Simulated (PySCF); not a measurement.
Isomers of C5H10O, mass 86.073 u with the commonest isotopes. Theory: PBE0-D3(BJ)/def2-SVP geometry optimisation, gas phase (PySCF 2.14.0). One conformer each, none proved a minimum here; rigid rotors.

Problem. Order these by dipole moment, smallest first.
A. `[OH:1][CH:2]1[CH2:3][CH2:4][CH2:5][CH2:6]1` with H–O1–C2–C3 -171°, O1–C2–C3–C4 77°, C2–C3–C4–C5 24°, C3–C4–C5–C6 2°, C4–C5–C6–C2 -27° (cyclopentanol)
B. `[OH:1][CH2:2][CH:3]1[CH2:4][CH2:5][CH2:6]1` with H–O1–C2–C3 -58°, O1–C2–C3–C4 68°, C2–C3–C4–C5 141°, C3–C4–C5–C6 -19°, C4–C5–C6–C3 19°, C2–C3–C6–C5 -141° (cyclobutanemethanol)
C. `[CH3:1]/[CH:2]=[CH:3]/[O:4][CH2:5][CH3:6]` with C2–C3–O4–C5 0°, C3–O4–C5–C6 180°
D. `[CH2:1]=[C:2]([CH3:3])[CH2:4][O:5][CH3:6]` with C1–C2–C4–O5 -132°, C2–C4–O5–C6 -177°

Solution. C (0.98 D), D (1.17 D), A (1.43 D), B (1.61 D).

Problem. Order these by out-of-plane moment Σ m c² = (Ia + Ib − Ic)/2, smallest first.
A. `[CH2:1]=[C:2]([CH3:3])[CH2:4][O:5][CH3:6]` with C1–C2–C4–O5 -132°, C2–C4–O5–C6 -177°
B. `[OH:1][CH2:2][CH:3]1[CH2:4][CH2:5][CH2:6]1` with H–O1–C2–C3 -58°, O1–C2–C3–C4 68°, C2–C3–C4–C5 141°, C3–C4–C5–C6 -19°, C4–C5–C6–C3 19°, C2–C3–C6–C5 -141° (cyclobutanemethanol)
C. `[CH2:1]1[CH2:2][CH2:3][O:4][CH2:5][CH2:6]1` with C6–C1–C2–C3 51°, C1–C2–C3–O4 -56°, C2–C3–O4–C5 60°, C3–O4–C5–C6 -60°
D. `[CH3:1][C@H:2]1[CH2:3][CH2:4][O:5][CH2:6]1` with C1–C2–C3–C4 142°, C2–C3–C4–O5 6°, C3–C4–O5–C6 -29°, C4–O5–C6–C2 42°
E. `[OH:1][CH:2]1[CH2:3][CH2:4][CH2:5][CH2:6]1` with H–O1–C2–C3 -171°, O1–C2–C3–C4 77°, C2–C3–C4–C5 24°, C3–C4–C5–C6 2°, C4–C5–C6–C2 -27°
F. `[CH3:1]/[CH:2]=[CH:3]/[O:4][CH2:5][CH3:6]` with C2–C3–O4–C5 0°, C3–O4–C5–C6 180°
G. `[CH3:1][CH2:2][O:3][CH:4]1[CH2:5][CH2:6]1` with C1–C2–O3–C4 179°, C2–O3–C4–C5 -83°

Solution. F (4.77 u·Å²), A (10.28 u·Å²), B (11.46 u·Å²), D (11.92 u·Å²), C (12.88 u·Å²), G (16.33 u·Å²), E (33.83 u·Å²).

Problem. Order these by radius of gyration √(Σ m r²/M), largest first.
A. `[OH:1][CH:2]1[CH2:3][CH2:4][CH2:5][CH2:6]1` with H–O1–C2–C3 -171°, O1–C2–C3–C4 77°, C2–C3–C4–C5 24°, C3–C4–C5–C6 2°, C4–C5–C6–C2 -27°
B. `[CH3:1][C@H:2]1[CH2:3][CH2:4][O:5][CH2:6]1` with C1–C2–C3–C4 142°, C2–C3–C4–O5 6°, C3–C4–O5–C6 -29°, C4–O5–C6–C2 42°
C. `[OH:1][CH2:2][CH:3]1[CH2:4][CH2:5][CH2:6]1` with H–O1–C2–C3 -58°, O1–C2–C3–C4 68°, C2–C3–C4–C5 141°, C3–C4–C5–C6 -19°, C4–C5–C6–C3 19°, C2–C3–C6–C5 -141° (cyclobutanemethanol)
D. `[CH2:1]=[C:2]([CH3:3])[CH2:4][O:5][CH3:6]` with C1–C2–C4–O5 -132°, C2–C4–O5–C6 -177°
E. `[CH3:1]/[CH:2]=[CH:3]/[O:4][CH2:5][CH3:6]` with C2–C3–O4–C5 0°, C3–O4–C5–C6 180°

Solution. E (2.074 Å), D (1.878 Å), C (1.782 Å), B (1.628 Å), A (1.544 Å).

```csv
SMILES,point group,Ia (u·Å²),Ib (u·Å²),Ic (u·Å²),κ,μa (D),μb (D),μc (D)
OC1CCCC1,–,100.76,138.31,171.41,-0.32,0.08,1.20,0.78
C/C=C/OCC,Cs,35.66,339.34,365.46,-0.98,0.27,0.94,0.00
C1CCOCC1,Cs,107.26,111.38,192.87,0.83,1.25,0.00,0.59
OCC1CCC1,C1,60.62,224.32,262.01,-0.90,1.44,0.49,0.55
C=C(C)COC,C1,67.97,246.00,293.42,-0.88,0.70,0.37,0.86
C[C@H]1CCOC1,C1,75.36,164.61,216.14,-0.66,1.30,0.91,0.23
CCOC1CC1,C1,46.00,273.90,287.23,-0.98,0.04,0.98,0.48
```

Cost: 7 timed runs behind this (PBE0-D3(BJ)/def2-SVP geometry optimisation; inputs of 16 atoms) took 35 to 58 s of wall time each (median 46 s), on one thread of Arm Neoverse V1 (where recorded). Some hosts were shared with other jobs.
